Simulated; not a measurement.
Basis-set extrapolation for C3H5O, SMILES `[CH2]C1CO1` radical (PBE0-D4/def2-TZVP geometry, frozen core, the Gaussian-basis code of the program). Multiplicity 2, UHF reference.

|  | def2-TZVPP | def2-QZVPP |
| --- | --- | --- |
| HF | -191.357381 | -191.366260 |
| MP2 correlation | -0.708655 | -0.758148 |
| CCSD(T) correlation | -0.769058 | not run |

Energies in hartree. Use E(X) = E(∞) + A·exp(−7.88·√X) for Hartree–Fock and E(X) = E(∞) + B·X^(−2.97) for correlation, with X = 3 and 4, and add CCSD(T) minus MP2 of the smaller set to the MP2 limit.

Q: What is the CCSD(T) energy at the basis-set limit?

A: HF limit: -191.366260 + (-0.008879) × 0.13774 = -191.36748. MP2 limit: -0.758148 + (-0.049493) × 0.74074 = -0.79481. Higher-order term: -0.769058 − (-0.708655) = -0.06040. Total: -192.22269 hartree, 60.4 kcal/mol below CCSD(T)/def2-TZVPP.

Wall-clock times of runs on this molecule (9 atoms): PBE0-D4/def2-TZVPP single point, 0.95 s; CCSD(T)/def2-TZVPP single point, 45 s. They ran on 4 threads of AMD EPYC 9R45. The hosts were shared, and the program was a development build.
